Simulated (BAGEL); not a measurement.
# C6H12 (3,3-dimethyl-1-butene): levels of theory compared

We compute a comparison of 3 runs (B3LYP/6-31G*, PBE0/6-31G*, RI-MP2/6-31G*) of C6H12 (3,3-dimethyl-1-butene). 

The calculation is run with BAGEL 1.2.2.

1 further run of the same task is left out (set aside as unsound or not needed).

## (1) The structure to begin with

The species is C6H12 (18 atoms), meant as a singlet with charge 0. As SMILES, `C=CC(C)(C)C`. The coordinates come from a PBE0-D4/def2-TZVP relaxation. This is one conformer, not always the lowest.

Some bond lengths: C1–C2 1.325 Å, C2–C3 1.504 Å, C3–C4 1.532 Å, C3–C5 1.532 Å, C3–C6 1.522 Å, C1–H7 1.084 Å, C1–H8 1.084 Å, C2–H9 1.090 Å, C4–H10 1.093 Å, C4–H11 1.094 Å, C4–H12 1.093 Å, C5–H13 1.093 Å, C5–H14 1.094 Å, C5–H15 1.093 Å, C6–H16 1.093 Å, C6–H17 1.093 Å. Some angles: C1–C2–C3 127.5°, C2–C3–C4 108.2°, C2–C3–C5 108.2°, C2–C3–C6 112.5°, C4–C3–C5 109.0°, C4–C3–C6 109.5°, C5–C3–C6 109.5°, C1–C2–H9 118.4°, C3–C2–H9 114.1°, C2–C1–H7 121.0°.

## (2) The energy at B3LYP/6-31G(d) (density fitting with cc-pvqz-jkfit, spherical functions) (run 1)

The input, dft.json:

```json
{ "bagel": [

{
  "title": "molecule",
  "basis": "6-31gs.json",
  "df_basis": "cc-pvqz-jkfit",
  "angstrom": true,
  "geometry": [
    { "atom": "C", "xyz": [    1.145910,   -1.346510,    1.456160 ] },
    { "atom": "C", "xyz": [    1.095070,   -0.302190,    0.641860 ] },
    { "atom": "C", "xyz": [   -0.082800,    0.174140,   -0.163670 ] },
    { "atom": "C", "xyz": [    0.315060,    0.164020,   -1.642580 ] },
    { "atom": "C", "xyz": [   -0.398360,    1.612510,    0.257140 ] },
    { "atom": "C", "xyz": [   -1.315200,   -0.696500,    0.037360 ] },
    { "atom": "H", "xyz": [    2.056890,   -1.595640,    1.987900 ] },
    { "atom": "H", "xyz": [    0.290970,   -1.991360,    1.625850 ] },
    { "atom": "H", "xyz": [    1.992950,    0.303540,    0.518000 ] },
    { "atom": "H", "xyz": [    1.201620,    0.780100,   -1.815670 ] },
    { "atom": "H", "xyz": [   -0.495910,    0.560710,   -2.259940 ] },
    { "atom": "H", "xyz": [    0.538340,   -0.850810,   -1.980120 ] },
    { "atom": "H", "xyz": [    0.472260,    2.260780,    0.125820 ] },
    { "atom": "H", "xyz": [   -1.214080,    2.018210,   -0.347990 ] },
    { "atom": "H", "xyz": [   -0.695920,    1.655930,    1.307490 ] },
    { "atom": "H", "xyz": [   -2.145180,   -0.316650,   -0.563740 ] },
    { "atom": "H", "xyz": [   -1.634010,   -0.700950,    1.082640 ] },
    { "atom": "H", "xyz": [   -1.127640,   -1.729330,   -0.266510 ] }
  ]
},
{
  "title": "ks",
  "xc_func": "b3lyp"
},
{
  "title": "print",
  "file": "orbitals.molden",
  "orbitals": true
}

]}
```

The basis set 6-31G* is read from a file made from the Basis Set Exchange's data (not shown).

On the command line:

```sh
$ BAGEL_NUM_THREADS=1 BAGEL dft.json > dft.out
```

What it wrote:

```text
* using 1 threads per process

  ===============================================================
  ===============================================================

  *** Geometry ***

  { "atom" : "C", "xyz" : [      2.165456,     -2.544535,      2.751744 ] },
  { "atom" : "C", "xyz" : [      2.069382,     -0.571056,      1.212940 ] },
  { "atom" : "C", "xyz" : [     -0.156469,      0.329077,     -0.309291 ] },
  { "atom" : "C", "xyz" : [      0.595377,      0.309953,     -3.104026 ] },
  { "atom" : "C", "xyz" : [     -0.752791,      3.047202,      0.485924 ] },
  { "atom" : "C", "xyz" : [     -2.485368,     -1.316194,      0.070600 ] },
[... 10 lines of this table left out ...]
  { "atom" : "H", "xyz" : [     -3.087831,     -1.324604,      2.045893 ] },
  { "atom" : "H", "xyz" : [     -2.130931,     -3.267960,     -0.503631 ] },

  Number of auxiliary basis functions:     1248

  Since a DF basis is specified, we compute 2- and 3-index integrals:
    o Being stored without compression. Storage requirement is 0.116 GB

  Number of basis functions:      108
  Number of electrons      :       48

    * METHOD: MOLECULE                             2.69

  *** Kohn-Sham DFT ***

    * Removing 39649 points whose weight is below 1.00e-10
    * Grid points: 228659

  === Nuclear Repulsion ===
   248.1122719094

       - DIIS with orbital gradients will be used.

  === KS iteration (b3lyp / 6-31gs.json) ===
      0       -172.39429225          0.19929166           1.37
      1       -193.30071579          0.12012866           1.30
      2       -181.64379748          0.21825015           1.39
      3       -215.54139966          0.12274552           1.33
      4       -228.86212612          0.09297114           1.33
      5       -232.22141773          0.07033960           1.36
[... 13 lines of this table left out ...]
     19       -235.84317579          0.00000003           1.39
     20       -235.84317579          0.00000001           1.37
    * SCF iteration converged.

    * Permanent dipole moment:
           (    0.049728,    -0.082509,     0.081681) a.u.

    * METHOD: KS                                  31.65

    * METHOD: PRINT                                0.03

  ===============================================================
```

It took 35 s on 1 thread of Arm Neoverse V1, shared host; peak memory 1.1 GiB.

## (3) A single-point energy at PBE0/6-31G(d) (density fitting with cc-pvqz-jkfit, spherical functions) (run 2)

The input, job.json:

```json
{ "bagel" : [

{
  "title" : "molecule",
  "basis" : "6-31gs.json",
  "df_basis" : "cc-pvqz-jkfit",
  "angstrom" : "true",
  "geometry" : [
    { "atom" : "C", "xyz" : [    1.145910,   -1.346510,    1.456160 ] },
    { "atom" : "C", "xyz" : [    1.095070,   -0.302190,    0.641860 ] },
    { "atom" : "C", "xyz" : [   -0.082800,    0.174140,   -0.163670 ] },
    { "atom" : "C", "xyz" : [    0.315060,    0.164020,   -1.642580 ] },
    { "atom" : "C", "xyz" : [   -0.398360,    1.612510,    0.257140 ] },
    { "atom" : "C", "xyz" : [   -1.315200,   -0.696500,    0.037360 ] },
    { "atom" : "H", "xyz" : [    2.056890,   -1.595640,    1.987900 ] },
    { "atom" : "H", "xyz" : [    0.290970,   -1.991360,    1.625850 ] },
    { "atom" : "H", "xyz" : [    1.992950,    0.303540,    0.518000 ] },
    { "atom" : "H", "xyz" : [    1.201620,    0.780100,   -1.815670 ] },
    { "atom" : "H", "xyz" : [   -0.495910,    0.560710,   -2.259940 ] },
    { "atom" : "H", "xyz" : [    0.538340,   -0.850810,   -1.980120 ] },
    { "atom" : "H", "xyz" : [    0.472260,    2.260780,    0.125820 ] },
    { "atom" : "H", "xyz" : [   -1.214080,    2.018210,   -0.347990 ] },
    { "atom" : "H", "xyz" : [   -0.695920,    1.655930,    1.307490 ] },
    { "atom" : "H", "xyz" : [   -2.145180,   -0.316650,   -0.563740 ] },
    { "atom" : "H", "xyz" : [   -1.634010,   -0.700950,    1.082640 ] },
    { "atom" : "H", "xyz" : [   -1.127640,   -1.729330,   -0.266510 ] }
  ]
},
{ "title" : "ks", "xc_func" : "pbe0" },
{ "title" : "print", "file" : "orbitals.molden", "orbitals" : "true" }

]}
```

The basis set 6-31G* is read from a file made from the Basis Set Exchange's data (not shown).

On the command line:

```sh
$ BAGEL_NUM_THREADS=1 BAGEL job.json > job.out
```

What it wrote:

```text
* using 1 threads per process

  ===============================================================
  ===============================================================

  *** Geometry ***

  { "atom" : "C", "xyz" : [      2.165456,     -2.544535,      2.751744 ] },
  { "atom" : "C", "xyz" : [      2.069382,     -0.571056,      1.212940 ] },
  { "atom" : "C", "xyz" : [     -0.156469,      0.329077,     -0.309291 ] },
  { "atom" : "C", "xyz" : [      0.595377,      0.309953,     -3.104026 ] },
  { "atom" : "C", "xyz" : [     -0.752791,      3.047202,      0.485924 ] },
  { "atom" : "C", "xyz" : [     -2.485368,     -1.316194,      0.070600 ] },
[... 10 lines of this table left out ...]
  { "atom" : "H", "xyz" : [     -3.087831,     -1.324604,      2.045893 ] },
  { "atom" : "H", "xyz" : [     -2.130931,     -3.267960,     -0.503631 ] },

  Number of auxiliary basis functions:     1248

  Since a DF basis is specified, we compute 2- and 3-index integrals:
    o Being stored without compression. Storage requirement is 0.116 GB

  Number of basis functions:      108
  Number of electrons      :       48

    * METHOD: MOLECULE                             2.60

  *** Kohn-Sham DFT ***

    * Removing 39649 points whose weight is below 1.00e-10
    * Grid points: 228659

  === Nuclear Repulsion ===
   248.1122719094

       - DIIS with orbital gradients will be used.

  === KS iteration (pbe0 / 6-31gs.json) ===
      0       -172.10203798          0.19879999           1.29
      1       -192.93308905          0.11888650           1.26
      2       -183.23200906          0.21480482           1.24
      3       -216.01970075          0.11929780           1.23
      4       -230.67341657          0.08152891           1.24
      5       -232.94774285          0.05858055           1.21
[... 12 lines of this table left out ...]
     18       -235.54350893          0.00000005           1.30
     19       -235.54350893          0.00000001           1.31
    * SCF iteration converged.

    * Permanent dipole moment:
           (    0.051084,    -0.083119,     0.082669) a.u.

    * METHOD: KS                                  28.10

    * METHOD: PRINT                                0.03

  ===============================================================
```

It took 31 s on 1 thread of Arm Neoverse V1, shared host; peak memory 1.1 GiB.

## (4) A single-point energy at RI-MP2/6-31G(d) (density fitting with cc-pvqz-jkfit, spherical functions) (run 3)

The input, calc.json:

```json
{ "bagel" : [

{
  "title" : "molecule",
  "basis" : "6-31gs.json",
  "df_basis" : "cc-pvqz-jkfit",
  "angstrom" : true,
  "geometry" : [
    { "atom" : "C", "xyz" : [    1.145910,   -1.346510,    1.456160 ] },
    { "atom" : "C", "xyz" : [    1.095070,   -0.302190,    0.641860 ] },
    { "atom" : "C", "xyz" : [   -0.082800,    0.174140,   -0.163670 ] },
    { "atom" : "C", "xyz" : [    0.315060,    0.164020,   -1.642580 ] },
    { "atom" : "C", "xyz" : [   -0.398360,    1.612510,    0.257140 ] },
    { "atom" : "C", "xyz" : [   -1.315200,   -0.696500,    0.037360 ] },
    { "atom" : "H", "xyz" : [    2.056890,   -1.595640,    1.987900 ] },
    { "atom" : "H", "xyz" : [    0.290970,   -1.991360,    1.625850 ] },
    { "atom" : "H", "xyz" : [    1.992950,    0.303540,    0.518000 ] },
    { "atom" : "H", "xyz" : [    1.201620,    0.780100,   -1.815670 ] },
    { "atom" : "H", "xyz" : [   -0.495910,    0.560710,   -2.259940 ] },
    { "atom" : "H", "xyz" : [    0.538340,   -0.850810,   -1.980120 ] },
    { "atom" : "H", "xyz" : [    0.472260,    2.260780,    0.125820 ] },
    { "atom" : "H", "xyz" : [   -1.214080,    2.018210,   -0.347990 ] },
    { "atom" : "H", "xyz" : [   -0.695920,    1.655930,    1.307490 ] },
    { "atom" : "H", "xyz" : [   -2.145180,   -0.316650,   -0.563740 ] },
    { "atom" : "H", "xyz" : [   -1.634010,   -0.700950,    1.082640 ] },
    { "atom" : "H", "xyz" : [   -1.127640,   -1.729330,   -0.266510 ] }
  ]
},
{
  "title" : "hf"
},
{
  "title" : "mp2",
  "ncore" : 6
}

]}
```

The basis set 6-31G* is read from a file made from the Basis Set Exchange's data (not shown).

On the command line:

```sh
$ BAGEL_NUM_THREADS=1 BAGEL calc.json > calc.out
```

What it wrote:

```text
* using 1 threads per process

  ===============================================================
  ===============================================================

  *** Geometry ***

  { "atom" : "C", "xyz" : [      2.165456,     -2.544535,      2.751744 ] },
  { "atom" : "C", "xyz" : [      2.069382,     -0.571056,      1.212940 ] },
  { "atom" : "C", "xyz" : [     -0.156469,      0.329077,     -0.309291 ] },
[... 14 lines of this table left out ...]
  { "atom" : "H", "xyz" : [     -2.130931,     -3.267960,     -0.503631 ] },

  Number of auxiliary basis functions:     1248

  Since a DF basis is specified, we compute 2- and 3-index integrals:
    o Being stored without compression. Storage requirement is 0.116 GB

  Number of basis functions:      108
  Number of electrons      :       48

    * METHOD: MOLECULE                             2.74

  *** RHF ***

  === Nuclear Repulsion ===
   248.1122719094

      * DIIS with orbital gradients will be used.

  === RHF iteration (6-31gs.json) ===
      0       -233.99408099          0.01346951           0.47
      1       -234.15213406          0.00432602           0.46
      2       -234.16979588          0.00155709           0.46
[... 9 lines of this table left out ...]
     12       -234.17196435          0.00000000           0.47
    * SCF iteration converged.

    * Permanent dipole moment:
           (    0.040858,    -0.069577,     0.068496) a.u.

    * METHOD: HF                                   7.05

  *** RHF ***

  === Nuclear Repulsion ===
   248.1122719094

      * DIIS with orbital gradients will be used.

  === RHF iteration (6-31gs.json) ===
      0       -234.17196435          0.00000000           0.48
    * SCF iteration converged.

    * Permanent dipole moment:
           (    0.040858,    -0.069577,     0.068496) a.u.

  === DF-MP2 calculation ===

    * freezing 6 orbitals
    * 3-index integral transformation done
    * assembly done

      MP2 correlation energy:   -0.7783806593      0.42

      MP2 total energy:       -234.9503450087

    * METHOD: MP2                                  1.42

  ===============================================================
```

It took 11 s on 1 thread of Arm Neoverse V1, shared host; peak memory 0.38 GiB.

## (5) All runs side by side

```csv
run,level,frozen core orbitals,energy (Eh),dipole moment (D),HOMO energy (eV),LUMO energy (eV),wall time
1,"B3LYP/6-31G* (density fitting with cc-pvqz-jkfit, spherical functions)",–,-235.843176,0.32,-6.81,0.81,35 s
2,"PBE0/6-31G* (density fitting with cc-pvqz-jkfit, spherical functions)",–,-235.543509,0.33,-7.09,1.00,31 s
3,"RI-MP2/6-31G* (density fitting with cc-pvqz-jkfit, spherical functions)",6,-234.950345,–,–,–,11 s
```

## (6) Outcome

| quantity | value |
| --- | --- |
| run 3: total energy | -234.95035 Eh |
| run 3: correlation energy (6 core orbitals frozen) | -778.4 mEh |

Totals of different functionals can't be ranked against each other. All runs together took 77 s, the longest 35 s.
